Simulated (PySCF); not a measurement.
Calculation: B3LYP-D3(BJ)/def2-TZVP (PySCF). All species are isolated molecules in the gas phase. One relaxed conformer stands for a flexible species; it need not be the lowest. B3LYP has the VWN-RPA correlation part, as in Gaussian. 

Reference species (SMILES): `CC(C)=O` (neutral, multiplicity 1).

The HOMO–LUMO gap comes out as 6.36 eV. The HOMO is -6.99 eV.

Changed species: `C/C=C/O` (C–C–O–H torsion 180°).

Predict the effect on the HOMO–LUMO gap and HOMO.

the HOMO–LUMO gap increases by 0.34 eV, to 6.70 eV; the HOMO rises by 0.88 eV, to -6.11 eV.
